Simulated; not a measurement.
Input for the program: R-wB97X-V/def2-TZVPPD on SO2 (SMILES O=S=O). Files ending in .json are basis or fitting sets from the Basis Set Exchange.

Input:
```yaml
crystal:
  periodic: [false, false, false]
  atoms:
    - {symbol: O, position_ang: [-1.18127119, 0.41576998, 3.32917710]}
    - {symbol: S, position_ang: [0.02150915, -0.36839080, 3.24468627]}
    - {symbol: O, position_ang: [1.29227550, 0.30419351, 3.28348486]}
basis:
  gaussian:
    orbitals: def2-TZVPPD.json
hamiltonian:
  xc: {name: wB97X-V}
scf: {lower_state_search: off}
```

Problem. Give the final energy of this run.

Solution. -548.5945 hartree.
